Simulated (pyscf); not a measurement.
`[C]=[CH][OH]` [triplet] → `[CH][CH]=[O]` [triplet], a hydrogen shift (triplet surface; H–O broken, C–H formed). PySCF, gas phase, ωB97X-D3(BJ)/def2-SVP geometries. MP2 and CC: frozen core, UHF for open shells. ΔMP2 is the change of the MP2 total energy from the triple- to the quadruple-zeta basis. Energies in kJ/mol from the reactant's lowest minimum found.

Small-basis levels: PySCF, no dispersion term, spherical d functions. AM1 to PM7: differences of heats of formation from MOPAC, which are fitted to 298 K values and so differ in kind from electronic energies by zero-point and thermal terms. GFN2-xTB: tblite. Open shells are spin-unrestricted. 

| level | barrier | reaction energy |
|---|---|---|
| HF/STO-3G | 117.1 | -268.3 |
| HF/6-31G* | 136.4 | -199.5 |
| MP2/6-31G* | 61.6 | -158.8 |
| SVWN5/6-31G* | 18.1 | -170.6 |
| BP86/6-31G* | 37.0 | -169.6 |
| B3LYP/3-21G | 56.1 | -166.5 |
| B3LYP/LANL2DZ | 74.3 | -166.0 |
| B3LYP/6-31G* | 60.0 | -167.5 |
| M06-2X/6-31G* | 72.2 | -162.8 |
| GFN2-xTB | 74.2 | -148.6 |
| PM3 | 107.9 | -225.4 |
| PM6 | 100.7 | -171.2 |
| CCSD(T)/def2-TZVPP + ΔMP2(QZVPP) | 70.6 | -145.7 |

Against the last row the barrier runs from -52.5 (SVWN5/6-31G*) to +65.8 kJ/mol (HF/6-31G*). CCSD(T)/def2-TZVPP + ΔMP2(QZVPP) has limits of its own. :C=CH–OH [triplet] is an excited spin state, 94.8 kJ/mol over the singlet at ωB97X-D3(BJ)/def2-TZVP. :C=CH–OH [triplet] lies 450.7 kJ/mol over its isomer H₂C=C=O (electronic energy, ωB97M-D3(BJ)/def2-TZVP). :HC–CH=O [triplet] lies 315.8 kJ/mol over its isomer H₂C=C=O (electronic energy, ωB97M-D3(BJ)/def2-TZVP). One saddle was located; it need not be the lowest between these sides. The CCSD(T) − MP2 part came from the unnamed code, without density fitting, on the same reference. The UHF reference is spin-contaminated (<S²> of 2.19 for the product at HF/6-31G*, against 2 for a pure triplet), which can harm MP2.
